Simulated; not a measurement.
Species: propyl chloride, C3H7Cl, net charge 0, singlet state. SMILES: CCCCl
Structure (B3LYP-D3(BJ)/def2-TZVP minimum search):
```xyz
11

C      0.8999    -0.6398     0.0082
C      2.3773    -0.2490     0.0173
C      0.0078     0.5856    -0.0017
H      0.6640    -1.2462     0.8852
H      0.6762    -1.2516    -0.8683
H      3.0115    -1.1363     0.0244
Cl    -1.7445     0.1396    -0.0126
H      2.6384     0.3393    -0.8652
H      2.6261     0.3447     0.8998
H      0.1587     1.2011     0.8831
H      0.1710     1.1957    -0.8881
```

Wanted: vertical triplet-singlet gap, E(triplet) - E(singlet), in eV. Terms: spin-orbit terms left out; six Cartesian d functions in 6-31G* and its kin unless marked 5d; UHF or UKS for open shells; non-relativistic; frozen cores in correlated levels; each state is the SCF solution reached for its charge and spin; no dispersion term unless named. First-principles rows: single points at B3LYP-D3(BJ) geometries. Levels can end on unlike triplets.

| species | coefficient | E at MP2/6-31G*, Eh | E at PBE/def2-TZVPD, Eh |
|---|---|---|---|
| charge 0, triplet | +1 | -577.42424 | -578.20687 |
| charge 0, singlet | -1 | -577.68997 | -578.43550 |

 1 Eh = 27.2114 eV.

Work the quantity out at each level.


- MP2/6-31G*: the sum of coefficient times E is 0.26573 Eh, or 7.231 eV. Result: 7.23 eV.
- PBE/def2-TZVPD: the sum of coefficient times E is 0.22863 Eh, or 6.221 eV. Result: 6.22 eV.
